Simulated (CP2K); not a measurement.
# C4H4O (but-3-ynal): levels of theory compared

We compute a comparison of 3 runs (PM6-FM, RM1, IPEA1-xTB) of C4H4O (but-3-ynal). 

The calculation is run with CP2K 2026.2.

4 further runs of the same task are left out: 1 that didn't finish, 3 set aside as unsound or not needed.

## (1) Starting point

C4H4O has 9 atoms, charge 0, and is taken as a singlet. SMILES: `C#CCC=O`. Geometry: relaxed at GFN2-xTB. This is one conformer, not always the lowest.

Bond lengths: C1–C2 1.196 Å, C2–C3 1.447 Å, C3–C4 1.509 Å, C4–O5 1.196 Å, C1–H6 1.049 Å, C3–H7 1.093 Å, C3–H8 1.096 Å, C4–H9 1.107 Å. Some angles: C1–C2–C3 178.3°, C2–C3–C4 111.3°, C3–C4–O5 124.8°, C2–C1–H6 178.6°, C2–C3–H7 110.8°, C2–C3–H8 109.0°, C4–C3–H7 110.0°, C4–C3–H8 107.1°, C3–C4–H9 113.4°, O5–C4–H9 121.8°.

## (2) Energy and forces at PM6-FM (run 1)

molecule.xyz

```xyz
9

C     -2.127190     0.091910    -0.140690
C     -0.988160    -0.204760     0.072680
C      0.402570    -0.533420     0.303050
C      1.316070     0.529510    -0.256000
O      2.343790     0.313780    -0.829360
H     -3.132960     0.328320    -0.320530
H      0.648840    -1.504870    -0.133130
H      0.584720    -0.580640     1.383130
H      0.952310     1.560160    -0.079160
```

qs.inp

```
&GLOBAL
  PROJECT_NAME qs
  RUN_TYPE ENERGY_FORCE
  PRINT_LEVEL MEDIUM
&END GLOBAL
&FORCE_EVAL
  METHOD QS
  &DFT
    ! Quickstep
    &QS
      METHOD PM6-FM
      EPS_DEFAULT 1.0E-10
      &SE
        &COULOMB
          CUTOFF [angstrom] 50
          RC_RANGE [angstrom] 0
        &END COULOMB
        &EXCHANGE
          CUTOFF [angstrom] 50
          RC_RANGE [angstrom] 0
        &END EXCHANGE
      &END SE
    &END QS
    ! cluster boundary conditions
    &POISSON
      PERIODIC NONE
      POISSON_SOLVER ANALYTIC
    &END POISSON
    ! SCF settings
    &SCF
      SCF_GUESS ATOMIC
      EPS_SCF 1.0E-06
      MAX_SCF 40
      &OT
        MINIMIZER DIIS
        PRECONDITIONER FULL_ALL
      &END OT
      &OUTER_SCF
        EPS_SCF 1.0E-06
        MAX_SCF 10
      &END OUTER_SCF
    &END SCF
    &PRINT
      &MOMENTS
        PERIODIC F
        REFERENCE COM
        MAX_MOMENT 1
      &END MOMENTS
      &MO_CUBES
        NLUMO 5
        NHOMO -1
        WRITE_CUBE F
      &END MO_CUBES
      &HIRSHFELD OFF
      &END HIRSHFELD
    &END PRINT
  &END DFT
  &SUBSYS
    ! box in angstrom
    &CELL
      ABC 17.5 15.1 14.2
      PERIODIC NONE
    &END CELL
    &TOPOLOGY
      COORD_FILE_NAME molecule.xyz
      COORD_FILE_FORMAT XYZ
      &CENTER_COORDINATES
      &END CENTER_COORDINATES
    &END TOPOLOGY
  &END SUBSYS
  &PRINT
    &FORCES ON
    &END FORCES
  &END PRINT
&END FORCE_EVAL
```

On the command line:

```bash
$ OMP_NUM_THREADS=1 cp2k.psmp qs.inp > qs.out
```

What it wrote:

```text
CP2K| version string:                                       CP2K version 2026.2
[...]
 GLOBAL| Method name                                                        CP2K
[...]
 GLOBAL| Run type                                                   ENERGY_FORCE
[...]
                             - Atoms:                                          9
[...]
                             - Spherical basis functions:                     24
[...]
 Number of electrons:                                                         26
[...]
     1 OT DIIS     0.15E+00    0.0     0.36799853       -23.3733982409 -2.34E+01
[...]
     7 OT DIIS     0.15E+00    0.0     0.00000055       -29.1361428440 -1.37E-10
  *** SCF run converged in     7 steps ***
  Core-core repulsion energy [eV]:                           1739.90336829249873
  Core Hamiltonian energy [eV]:                             -1287.08148362075872
  Two-electron integral energy [eV]:                        -2491.31330339987198
  Electronic energy [eV]:                                   -2532.73813532069425
  Total energy [eV]:                                         -792.83476702819587
  Atomic reference energy [eV]:                               793.01783274540810
  Heat of formation [kcal/mol]:                                 4.22159606262955
[...]
 SE_DIPOLE| Moment [Debye]          1.25703837      -0.30021486      -1.56965040
 SE_DIPOLE| Derivative [a.u.]       0.00000000       0.00000000       0.00000000
[...]
 ENERGY| Total FORCE_EVAL ( QS ) energy [hartree]            -29.136142844049949
 FORCES| Atomic forces [hartree/bohr]
 FORCES|   Atom     x               y               z               |f|
 FORCES|      1 -1.57571159E-02  2.60387208E-03 -2.11022388E-03   1.61096212E-02
 FORCES|      2  2.45338991E-02 -6.05570862E-03  2.15155503E-03   2.53616443E-02
 FORCES|      3 -3.68264119E-02  1.72631857E-02 -1.72272058E-03   4.07083524E-02
 FORCES|      4 -5.08107172E-02  1.93594532E-02  2.50799753E-02   5.98792332E-02
 FORCES|      5  8.29876933E-02 -1.78794558E-02 -4.57530513E-02   9.64363722E-02
 FORCES|      6 -1.63420633E-03  8.38847514E-04 -3.20625313E-04   1.86469732E-03
 FORCES|      7  5.51829826E-03 -2.32661865E-02 -9.21845060E-03   2.56270732E-02
 FORCES|      8  4.12132162E-03 -5.72705633E-03  2.54798170E-02   2.64387129E-02
 FORCES|      9 -1.21327609E-02  1.28630487E-02  6.41372430E-03   1.88095127E-02
 FORCES| Sum     1.52655666E-16  2.63677968E-16  7.77156117E-16
 FORCES| Total atomic force                                       8.34746341E-16
[...]
```

Wall time 0.48 s (1 thread of Arm Neoverse V2, shared host).

## (3) The energy at RM1 (run 2)

molecule.inp

```
&GLOBAL
   PROJECT molecule
   RUN_TYPE ENERGY
   PRINT_LEVEL MEDIUM
&END
&FORCE_EVAL
   METHOD Quickstep
   &DFT
      # Quickstep
      &QS
         METHOD RM1
         EPS_DEFAULT 1.0E-14
         &SE
            &COULOMB
               CUTOFF [angstrom] 50
               RC_RANGE [angstrom] 0
            &END
            &EXCHANGE
               CUTOFF [angstrom] 50
               RC_RANGE [angstrom] 0
            &END
         &END
      &END
      # no periodic images
      &POISSON
         PERIODIC NONE
         POISSON_SOLVER ANALYTIC
      &END
      &SCF
         SCF_GUESS ATOMIC
         EPS_SCF 1.0E-07
         MAX_SCF 100
         ADDED_MOS 2
         &DIAGONALIZATION
            ALGORITHM STANDARD
         &END
         &MIXING
            METHOD DIRECT_P_MIXING
            ALPHA 0.4
         &END
      &END
      &PRINT
         &MOMENTS
            PERIODIC F
            REFERENCE COM
            MAX_MOMENT 1
         &END
         &MO ON
            ENERGIES T
            OCCUPATION_NUMBERS T
            NDIGITS 6
            &EACH
               QS_SCF 0
            &END
            ADD_LAST NUMERIC
         &END
         &HIRSHFELD OFF
         &END
      &END
   &END
   # atoms, cell and kinds
   &SUBSYS
      &CELL
         ABC 21.5 19.1 18.2
         PERIODIC NONE
      &END
      &COORD
         C     -2.127190     0.091910    -0.140690
         C     -0.988160    -0.204760     0.072680
         C      0.402570    -0.533420     0.303050
         C      1.316070     0.529510    -0.256000
         O      2.343790     0.313780    -0.829360
         H     -3.132960     0.328320    -0.320530
         H      0.648840    -1.504870    -0.133130
         H      0.584720    -0.580640     1.383130
         H      0.952310     1.560160    -0.079160
      &END
      &TOPOLOGY
         &CENTER_COORDINATES
         &END
      &END
   &END
&END
```

On the command line:

```bash
$ OMP_NUM_THREADS=1 cp2k.psmp molecule.inp > molecule.out
```

What it wrote:

```text
CP2K| version string:                                       CP2K version 2026.2
[...]
 GLOBAL| Method name                                                        CP2K
[...]
 GLOBAL| Run type                                                         ENERGY
[...]
                             - Atoms:                                          9
[...]
                             - Spherical basis functions:                     24
[...]
 Number of electrons:                                                         26
[...]
     1 P_Mix/Diag. 0.40E+00    0.0     0.92495161       -24.6047802981 -2.46E+01
[...]
    23 DIIS/Diag.  0.48E-07    0.0     0.00000009       -32.0480694697 -5.68E-14
  *** SCF run converged in    23 steps ***
  Core-core repulsion energy [eV]:                           1724.21279035111979
  Core Hamiltonian energy [eV]:                             -1391.76791697436420
  Two-electron integral energy [eV]:                        -2409.03438715901075
  Electronic energy [eV]:                                   -2596.28511055386934
  Total energy [eV]:                                         -872.07232020274967
  Atomic reference energy [eV]:                               872.61455227040813
  Heat of formation [kcal/mol]:                                12.50416952292976
[...]
 SE_DIPOLE| Moment [Debye]          1.81869699      -0.22825291      -1.23684792
 SE_DIPOLE| Derivative [a.u.]       0.00000000       0.00000000       0.00000000
 ENERGY| Total FORCE_EVAL ( QS ) energy [hartree]            -32.048069469742643
[...]
```

Wall time 0.22 s (1 thread of Arm Neoverse V2, shared host).

## (4) Energy and gradient at IPEA1-xTB (run 3)

run.inp

```
&FORCE_EVAL
   METHOD QUICKSTEP
   &DFT
      CHARGE 0
      MULTIPLICITY 1
      # Quickstep
      &QS
         METHOD XTB
         EPS_DEFAULT 1.0E-10
         &XTB
            GFN_TYPE TBLITE
            &TBLITE
               METHOD IPEA1
            &END TBLITE
            CHECK_ATOMIC_CHARGES F
         &END XTB
      &END QS
      &POISSON
         PERIODIC NONE
         POISSON_SOLVER ANALYTIC
      &END POISSON
      &SCF
         SCF_GUESS ATOMIC
         EPS_SCF 1.0E-07
         MAX_SCF 150
         ADDED_MOS 8
         &DIAGONALIZATION
            ALGORITHM STANDARD
         &END DIAGONALIZATION
         &MIXING
            METHOD DIRECT_P_MIXING
            ALPHA 0.4
         &END MIXING
         &SMEAR ON
            METHOD FERMI_DIRAC
            ELECTRONIC_TEMPERATURE [K] 300
         &END SMEAR
      &END SCF
      # extra output
      &PRINT
         &MOMENTS
            PERIODIC F
            REFERENCE COM
            MAX_MOMENT 1
         &END MOMENTS
         &MO ON
            ENERGIES T
            OCCUPATION_NUMBERS T
            NDIGITS 6
            &EACH
               QS_SCF 0
            &END EACH
            ADD_LAST NUMERIC
         &END MO
         &HIRSHFELD OFF
         &END HIRSHFELD
      &END PRINT
   &END DFT
   &SUBSYS
      &CELL
         ABC [angstrom] 13.5 11.1 10.2
         PERIODIC NONE
      &END CELL
      &COORD
         C     -2.127190     0.091910    -0.140690
         C     -0.988160    -0.204760     0.072680
         C      0.402570    -0.533420     0.303050
         C      1.316070     0.529510    -0.256000
         O      2.343790     0.313780    -0.829360
         H     -3.132960     0.328320    -0.320530
         H      0.648840    -1.504870    -0.133130
         H      0.584720    -0.580640     1.383130
         H      0.952310     1.560160    -0.079160
      &END COORD
      &TOPOLOGY
         &CENTER_COORDINATES
         &END CENTER_COORDINATES
      &END TOPOLOGY
   &END SUBSYS
   &PRINT
      &FORCES ON
      &END FORCES
   &END PRINT
&END FORCE_EVAL

&GLOBAL
   PROJECT_NAME run
   RUN_TYPE ENERGY_FORCE
   PRINT_LEVEL MEDIUM
&END GLOBAL
```

On the command line:

```bash
$ OMP_NUM_THREADS=1 cp2k.psmp run.inp > run.out
```

What it wrote:

```text
CP2K| version string:                                       CP2K version 2026.2
[...]
 GLOBAL| Method name                                                        CP2K
[...]
 GLOBAL| Run type                                                   ENERGY_FORCE
[...]
                             - Atoms:                                          9
[...]
                             - Spherical basis functions:                     33
[...]
 Number of electrons:                                                         26
[...]
  *** SCF run converged in    20 steps ***
[...]
  Fermi energy:                                                -0.28476209068272
[...]
 TB_DIPOLE| Moment [Debye]         -1.77930605      -0.01098667       1.18811697
 TB_DIPOLE| Derivative [a.u.]       0.00000000       0.00000000       0.00000000
[...]
 ENERGY| Total FORCE_EVAL ( QS ) energy [hartree]            -16.475738610917386
 FORCES| Atomic forces [hartree/bohr]
 FORCES|   Atom     x               y               z               |f|
 FORCES|      1  2.57674797E-03 -8.51937973E-04  5.17275001E-04   2.76278878E-03
 FORCES|      2  1.62594862E-03 -1.14906159E-04 -8.55415294E-04   1.84082799E-03
 FORCES|      3 -4.18098936E-03  1.17949248E-03  1.88213380E-04   4.34825239E-03
 FORCES|      4  4.62557232E-03  2.81730360E-03 -2.21443676E-03   5.85122629E-03
 FORCES|      5 -2.39302169E-03 -1.60274080E-03  1.81955755E-03   3.40677568E-03
 FORCES|      6 -5.54524532E-03  1.22791454E-03 -6.84996456E-04   5.72072897E-03
 FORCES|      7  1.74715362E-03 -2.68669880E-04  8.63251786E-04   1.96721451E-03
 FORCES|      8  2.59824837E-03 -4.65352725E-04 -7.74950882E-04   2.75099920E-03
 FORCES|      9 -1.05441454E-03 -1.92110308E-03  1.14150168E-03   2.47092151E-03
 FORCES| Sum    -7.84962373E-17  1.03216047E-16  2.58690638E-16
 FORCES| Total atomic force                                       2.89371833E-16
[...]
```

Run time: 0.24 s. Hardware: 1 thread of Arm Neoverse V2, shared host.

## (5) All runs side by side

```
run      level      task  SCF convergence threshold  energy (Eh)  dipole moment (D)  heat of formation (kcal/mol)  largest force (eV/Å)  wall time
  1     PM6-FM  gradient                      1e-06   -29.136143               2.03                           4.2                 4.959     0.48 s
  2        RM1    energy                      1e-07   -32.048069               2.21                          12.5                     –     0.22 s
  3  IPEA1-xTB  gradient                      1e-07   -16.475739               2.14                             –                 0.301     0.24 s
```

## (6) What came out

```
                                        quantity         value
                             run 3: total energy  -16.47574 Eh
run 3: dipole moment (from atomic charges alone)        2.14 D
                              run 3: HOMO energy     -11.66 eV
                              run 3: LUMO energy      -6.85 eV
                            run 3: HOMO–LUMO gap       4.81 eV
                 run 3: largest force on an atom    0.301 eV/Å
```

**Reading.** The dipole moment (its size) runs from 2.03 D (PM6-FM) to 2.21 D (RM1). Some of these are taken from atomic charges alone. Force-field and semi-empirical energies have zeros of their own, so their totals don't compare. All runs together took 0.94 s, the longest 0.48 s.
